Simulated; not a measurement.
Reactions of C4H8S (`C1CCSC1`).

Program: an electronic-structure code. Geometries: PBE0-D4/def2-TZVP. ΔE: electronic, gas phase. CBS: MP2 limit from def2 TZ/QZ plus the TZ coupled-cluster correction, frozen cores. This one scheme is used for every species, atoms too. Open shells (•) are unrestricted, without spin–orbit coupling. Spin–orbit coupling would lower the free atoms: a little for C, S. Each species was taken in one conformer, which may not be the lowest.

```
                    reaction  CCSD(T)/CBS(def2) (eV)
       `C1CCSC1` → `CC1CCS1`                    0.64
      `C1CCSC1` → `C=CC(C)S`                    0.76
      `C1CCSC1` → `C=C(C)CS`                    0.68
`C1CCSC1` → 4 C• + 8 H• + S•                   53.37
        `C1CCSC1` → `C=CCCS`                       ?
```

Task: Fill in the missing values. (Best estimate.)

Result: The calculation gave: `C1CCSC1` → `C=CCCS`: +0.85 eV.

Largest T1 diagnostic: 0.010, for `C=CC(C)S`.

Wall-clock times of runs on species here (13 atoms): PBE0-D4/def2-TZVP relaxation (5 runs), 21 to 34 s each; PBE0-D4/def2-TZVP vibrational analysis, 3.5 min. They ran on 4 threads of various Arm Neoverse processors. The hosts were shared, so the times are rough. The program was a development build.
